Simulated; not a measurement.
Species: C3H9FSi, charge 0, multiplicity 1. SMILES: [Si](F)(C)(C)C
Geometry from a B3LYP-D3(BJ)/def2-TZVP optimisation:
```xyz
14

C      1.5018    -0.8629    -0.6679
Si     0.0038     0.0021     0.0286
C     -1.5516    -0.9875    -0.2520
C     -0.1576     1.7365    -0.6370
F      0.2171     0.1192     1.6297
H      1.4167    -0.9726    -1.7519
H      2.4141    -0.3003    -0.4592
H      1.6157    -1.8605    -0.2387
H     -2.4170    -0.4974     0.1988
H     -1.4666    -1.9863     0.1811
H     -1.7506    -1.1018    -1.3205
H     -1.0099     2.2524    -0.1898
H     -0.3046     1.7238    -1.7199
H      0.7390     2.3237    -0.4280
```
Charge 0, spin multiplicity 1.

Wanted: enthalpy of formation at 298 K, in kcal/mol. Conventions: open shells spin-unrestricted; no spin-orbit coupling; no dispersion term unless named; 6-311+G** with 5d, 6d on Na to Ar; non-relativistic; frozen cores in correlated levels. Basis-set limits of correlation are two-point, X^-3; Hartree-Fock from the larger set. First-principles rows: single points at B3LYP-D3(BJ) geometries, with unscaled harmonic terms from B3LYP/6-31G* at its own minima, enthalpies of formation by atomisation with measured atoms.

```tsv
species	coefficient	E at B3LYP/6-311+G**, Eh	E at wB97M-V/def2-TZVPD, Eh	H(298 K) - E, kcal/mol
C[Si](C)(C)F	+1	-509.27739	-509.15915	77.61
C atom	-3	-37.85727	-37.84643	-
F atom	-1	-99.76058	-99.74647	-
H atom	-9	-0.50216	-0.49411	-
Si atom	-1	-289.39468	-289.35271	-
```

The atoms take no thermal term, since their enthalpies of formation at 0 K are used: the result is the sum of coefficient times E, plus the molecule's thermal term, plus number times (enthalpy of formation minus H(298) - H(0)) over the atoms. Measured values of the atoms (G2/97 table in ASE), kcal/mol:

```
atom  number  enthalpy of formation of the gas at 0 K  H(298) - H(0) of the element's standard state
----  ------  ---------------------------------------  ---------------------------------------------
C          3                                   169.98                                           0.25
F          1                                    18.47                                           1.05
H          9                                    51.63                                           1.01
Si         1                                   106.60                                           0.76
```

Coupled cluster is a level with limits of its own, used here on species with T1 under 0.025 (0.045 for open shells) and stable references: CCSD(T)/CBS(cc-pV(T+d)Z,cc-pV(Q+d)Z). Value to compare with, CCSD(T)/CBS(cc-pV(T+d)Z,cc-pV(Q+d)Z): -136.4 kcal/mol. 1 Eh = 627.5095 kcal/mol.

Q: Compute it at each level from the table, and compare with CCSD(T)/CBS(cc-pV(T+d)Z,cc-pV(Q+d)Z).

A: 
- B3LYP/6-311+G**: the sum of coefficient times E is -2.03088 Eh, or -1274.40 kcal/mol; the thermal terms add 77.61; the atoms' measured terms add 1088.03. Result: -108.8 kcal/mol. Its difference against CCSD(T)/CBS(cc-pV(T+d)Z,cc-pV(Q+d)Z) is 27.6 kcal/mol.
- wB97M-V/def2-TZVPD: the sum of coefficient times E is -2.07369 Eh, or -1301.26 kcal/mol; the thermal terms add 77.61; the atoms' measured terms add 1088.03. Result: -135.6 kcal/mol. Its difference against CCSD(T)/CBS(cc-pV(T+d)Z,cc-pV(Q+d)Z) is 0.8 kcal/mol.
